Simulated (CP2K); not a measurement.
# MP2/def2-SVP run of C3H8S (1-propanethiol)

Aim: the energy change on altering one bond length of C3H8S (1-propanethiol) at MP2/def2-SVP, from 2 runs. 

The results are computed with CP2K 2026.2.

### 1 The structure to begin with

C3H8S has 12 atoms, charge 0, and is taken as a singlet. SMILES: `CCCS`. The coordinates come from a PBE0-D4/def2-TZVP relaxation. This is one conformer, not always the lowest.

Bond lengths: C1–C2 1.517 Å, C2–C3 1.519 Å, C3–S4 1.814 Å, C1–H5 1.094 Å, C1–H6 1.092 Å, C1–H7 1.092 Å, C2–H8 1.097 Å, C2–H9 1.094 Å, C3–H10 1.092 Å, C3–H11 1.093 Å, S4–H12 1.342 Å. Some angles: C1–C2–C3 113.9°, C2–C3–S4 115.3°, C1–C2–H8 109.5°, C1–C2–H9 109.9°, C3–C2–H8 107.6°, C3–C2–H9 109.0°, C2–C1–H5 111.2°, C2–C1–H6 111.2°, C2–C1–H7 111.1°, C2–C3–H10 110.3°.

### 2 The energy at MP2/def2-SVP

The input, calc.inp:

```
&GLOBAL
  PROJECT calc
  RUN_TYPE ENERGY
  PRINT_LEVEL MEDIUM
&END GLOBAL

&FORCE_EVAL
  METHOD QUICKSTEP
  &DFT
    BASIS_SET_FILE_NAME ./def2_svp.basis
    POTENTIAL_FILE_NAME POTENTIAL
    &QS
      METHOD GAPW
      EPS_DEFAULT 1.0E-10
    &END QS
    &MGRID
      CUTOFF 280
      REL_CUTOFF 50
      NGRIDS 4
    &END MGRID
    &POISSON
      PERIODIC NONE
      POISSON_SOLVER MULTIPOLE
    &END POISSON
    &SCF
      SCF_GUESS ATOMIC
      EPS_SCF 1.0E-07
      MAX_SCF 100
      ADDED_MOS 5
      &DIAGONALIZATION
        ALGORITHM STANDARD
      &END DIAGONALIZATION
      &MIXING
        METHOD DIRECT_P_MIXING
        ALPHA 0.4
      &END MIXING
    &END SCF
    &XC
      &XC_FUNCTIONAL NONE
      &END XC_FUNCTIONAL
      &HF
        FRACTION 1
        &SCREENING
          EPS_SCHWARZ 1.0E-10
        &END SCREENING
        &MEMORY
          MAX_MEMORY 1050
        &END MEMORY
      &END HF
      &WF_CORRELATION
        &MP2
          METHOD DIRECT_CANONICAL
        &END MP2
        MEMORY 900
      &END WF_CORRELATION
    &END XC
    &PRINT
      &MOMENTS
        PERIODIC F
        REFERENCE COM
        MAX_MOMENT 1
      &END MOMENTS
      &MO ON
        ENERGIES T
        OCCUPATION_NUMBERS T
        NDIGITS 6
        &EACH
          QS_SCF 0
        &END EACH
        ADD_LAST NUMERIC
      &END MO
      &LOWDIN ON
      &END LOWDIN
      &HIRSHFELD OFF
      &END HIRSHFELD
    &END PRINT
  &END DFT
  &SUBSYS
    &CELL
      ABC 11.2 11 9.8
      PERIODIC NONE
    &END CELL
    &COORD
      C     -1.283300    -0.379200    -0.272800
      C      0.045200    -0.724800     0.373600
      C      1.180600     0.206600    -0.015700
      S      1.010700     1.918500     0.559900
      H     -1.199600    -0.359800    -1.363700
      H     -1.640700     0.599300     0.056300
      H     -2.049500    -1.112000    -0.012100
      H      0.337600    -1.742000     0.086700
      H     -0.058900    -0.723300     1.462800
      H      2.117600    -0.129200     0.434600
      H      1.332400     0.212800    -1.097800
      H      0.025600     2.287900    -0.272500
    &END COORD
    &TOPOLOGY
      &CENTER_COORDINATES
      &END CENTER_COORDINATES
    &END TOPOLOGY
    &KIND C
      BASIS_SET def2-SVP
      POTENTIAL ALL
      LEBEDEV_GRID 194
      RADIAL_GRID 100
    &END KIND
    &KIND S
      BASIS_SET def2-SVP
      POTENTIAL ALL
      LEBEDEV_GRID 194
      RADIAL_GRID 100
    &END KIND
    &KIND H
      BASIS_SET def2-SVP
      POTENTIAL ALL
      LEBEDEV_GRID 194
      RADIAL_GRID 100
    &END KIND
  &END SUBSYS
&END FORCE_EVAL
```

Run with:

```
$ OMP_NUM_THREADS=1 cp2k.psmp -i calc.inp > calc.out 2>&1
```

Standard output:

```text
CP2K| version string:                                       CP2K version 2026.2
[...]
 GLOBAL| Method name                                                        CP2K
[...]
 GLOBAL| Run type                                                         ENERGY
[...]
 DFT| Spin restricted Kohn-Sham (RKS) calculation                            RKS
 DFT| Multiplicity                                                             1
[...]
 DFT| Charge                                                                   0
[...]
 QS| Method:                                                                GAPW
[...]
 QS| Density cutoff [a.u.]:                                                140.0
[...]
 QS| Relative density cutoff [a.u.]:                                        25.0
[...]
                             - Atoms:                                         12
[...]
                             - Spherical basis functions:                    100
[...]
 Number of electrons:                                                         42
[...]
     1 P_Mix/Diag. 0.40E+00    3.3     0.44232177      -517.0039195789 -5.17E+02
[...]
    16 DIIS/Diag.  0.82E-07    0.5     0.00000007      -515.5813254836  4.55E-13
  *** SCF run converged in    16 steps ***
[...]
  Overlap energy of the core charge distribution:               0.00000609479832
  Self energy of the core charge distribution:               -270.56552365694881
  Core Hamiltonian energy:                                   -246.19994451076076
  Hartree energy:                                              79.96589985017280
  Exchange-correlation energy:                                  0.00000000000000
  Hartree-Fock Exchange energy:                               -43.44911083451935
[...]
                     Mulliken Population Analysis
 #  Atom  Element  Kind  Atomic population                           Net charge
       1     C        1          6.058130                             -0.058130
       2     C        1          6.051272                             -0.051272
       3     C        1          6.141535                             -0.141535
       4     S        2         16.120453                             -0.120453
       5     H        3          0.974245                              0.025755
       6     H        3          0.968993                              0.031007
       7     H        3          0.960707                              0.039293
       8     H        3          0.965367                              0.034633
       9     H        3          0.961732                              0.038268
      10     H        3          0.923669                              0.076331
      11     H        3          0.931714                              0.068286
      12     H        3          0.942184                              0.057816
[...]
  Dipole moment [Debye]
    X= -0.5755183E+00 Y= -0.1299190E+01 Z= -0.9866977E+00  Total=      1.7299389
[...]
 ENERGY| Total FORCE_EVAL ( QS ) energy [hartree]           -516.171875074942477
[...]
```

Run time: 17 s. Hardware: 1 thread of Arm Neoverse V2, shared host; peak memory 0.64 GiB.

### 3 The distorted shape

The input, job.inp:

```
&GLOBAL
  PROJECT job
  RUN_TYPE ENERGY
  PRINT_LEVEL MEDIUM
&END

&FORCE_EVAL
  METHOD Quickstep
  &DFT
    BASIS_SET_FILE_NAME ./def2_svp.basis
    POTENTIAL_FILE_NAME POTENTIAL
    &QS
      METHOD GAPW
      EPS_DEFAULT 1.0E-10
    &END
    &MGRID
      CUTOFF 280
      REL_CUTOFF 50
      NGRIDS 4
    &END
    &POISSON
      PERIODIC NONE
      POISSON_SOLVER MULTIPOLE
    &END
    &SCF
      SCF_GUESS ATOMIC
      EPS_SCF 1.0E-07
      MAX_SCF 80
      ADDED_MOS 10
      &DIAGONALIZATION
        ALGORITHM STANDARD
      &END
      &MIXING
        METHOD DIRECT_P_MIXING
        ALPHA 0.4
      &END
    &END
    &XC
      &XC_FUNCTIONAL NONE
      &END
      &HF
        FRACTION 1
        &SCREENING
          EPS_SCHWARZ 1.0E-10
        &END
        &MEMORY
          MAX_MEMORY 1050
        &END
      &END
      &WF_CORRELATION
        &MP2
          METHOD DIRECT_CANONICAL
        &END
        MEMORY 900
      &END
    &END
    &PRINT
      &MOMENTS
        PERIODIC F
        REFERENCE COM
        MAX_MOMENT 1
      &END
      &MO ON
        ENERGIES T
        OCCUPATION_NUMBERS T
        NDIGITS 6
        &EACH
          QS_SCF 0
        &END
        ADD_LAST NUMERIC
      &END
      &LOWDIN ON
      &END
      &HIRSHFELD OFF
      &END
    &END
  &END
  &SUBSYS
    &CELL
      ABC 11.2 11 10.4
      PERIODIC NONE
    &END
    &COORD
      SCALED T
      C    0.38237946   0.44071364   0.49522755
      C    0.50099554   0.40929545   0.55738139
      C    0.60237054   0.49396818   0.51994870
      S    0.58720089   0.64959545   0.57529486
      H    0.39358920   0.44335909   0.33788784
      H    0.35046875   0.52966818   0.52687178
      H    0.31396875   0.37409545   0.52029486
      H    0.52710268   0.31682273   0.52979486
      H    0.49170089   0.40943182   0.66211216
      H    0.68603125   0.46344091   0.56324678
      H    0.61592411   0.49453182   0.41590062
      H    0.49924554   0.68317727   0.49525639
    &END
    &KIND C
      BASIS_SET def2-SVP
      POTENTIAL ALL
      LEBEDEV_GRID 194
      RADIAL_GRID 100
    &END
    &KIND S
      BASIS_SET def2-SVP
      POTENTIAL ALL
      LEBEDEV_GRID 194
      RADIAL_GRID 100
    &END
    &KIND H
      BASIS_SET def2-SVP
      POTENTIAL ALL
      LEBEDEV_GRID 194
      RADIAL_GRID 100
    &END
  &END
&END
```

Run with:

```
$ OMP_NUM_THREADS=1 cp2k.psmp -i job.inp > job.out 2>&1
```

Standard output:

```text
CP2K| version string:                                       CP2K version 2026.2
[...]
 GLOBAL| Method name                                                        CP2K
[...]
 GLOBAL| Run type                                                         ENERGY
[...]
 DFT| Spin restricted Kohn-Sham (RKS) calculation                            RKS
 DFT| Multiplicity                                                             1
[...]
 DFT| Charge                                                                   0
[...]
 QS| Method:                                                                GAPW
[...]
 QS| Density cutoff [a.u.]:                                                140.0
[...]
 QS| Relative density cutoff [a.u.]:                                        25.0
[...]
                             - Atoms:                                         12
[...]
                             - Spherical basis functions:                    100
[...]
 Number of electrons:                                                         42
[...]
     1 P_Mix/Diag. 0.40E+00    3.3     0.40838011      -516.6926873565 -5.17E+02
[...]
    16 DIIS/Diag.  0.11E-06    0.6     0.00000008      -515.4996382370 -6.82E-13
  *** SCF run converged in    16 steps ***
[...]
  Overlap energy of the core charge distribution:               0.00000530920172
  Self energy of the core charge distribution:               -270.56552365694881
  Core Hamiltonian energy:                                   -246.54642059191252
  Hartree energy:                                              80.26550890194103
  Exchange-correlation energy:                                  0.00000000000000
  Hartree-Fock Exchange energy:                               -43.29385397725269
[...]
                     Mulliken Population Analysis
 #  Atom  Element  Kind  Atomic population                           Net charge
       1     C        1          6.121653                             -0.121653
       2     C        1          6.031108                             -0.031108
       3     C        1          6.132591                             -0.132591
       4     S        2         16.125356                             -0.125356
       5     H        3          1.018428                             -0.018428
       6     H        3          0.942678                              0.057322
       7     H        3          0.934911                              0.065089
       8     H        3          0.954899                              0.045101
       9     H        3          0.952830                              0.047170
      10     H        3          0.923395                              0.076605
      11     H        3          0.924932                              0.075068
      12     H        3          0.937217                              0.062783
[...]
  Dipole moment [Debye]
    X= -0.4936160E+00 Y= -0.1315185E+01 Z= -0.1315005E+00  Total=      1.4109078
[...]
 ENERGY| Total FORCE_EVAL ( QS ) energy [hartree]           -516.095030997947902
[...]
```

It took 17 s on 1 thread of Arm Neoverse V2, shared host; peak memory 0.68 GiB.

### 4 What came out

Level: MP2/def2-SVP.

```
                                                                quantity          value
                                               first shape: total energy  -516.17188 Eh
    first shape: dipole moment (of the density that the program reports)         1.73 D
                        first shape: HOMO energy (Hartree–Fock orbitals)       -9.57 eV
                        first shape: LUMO energy (Hartree–Fock orbitals)        4.40 eV
                      first shape: HOMO–LUMO gap (Hartree–Fock orbitals)       13.97 eV
                                         first shape: correlation energy     -590.5 mEh
                                           distorted shape: total energy  -516.09503 Eh
distorted shape: dipole moment (of the density that the program reports)         1.41 D
                    distorted shape: HOMO energy (Hartree–Fock orbitals)       -9.64 eV
                    distorted shape: LUMO energy (Hartree–Fock orbitals)        3.70 eV
                  distorted shape: HOMO–LUMO gap (Hartree–Fock orbitals)       13.34 eV
                                     distorted shape: correlation energy     -595.4 mEh
       energy change with the C1–H5 bond stretched from 1.094 to 1.641 Å       2.091 eV
```

**Reading.** With the C1–H5 bond stretched from 1.094 to 1.641 Å the energy rises by 2.09 eV (48 kcal/mol). The first shape isn't relaxed at this level, so the change isn't measured from a minimum.
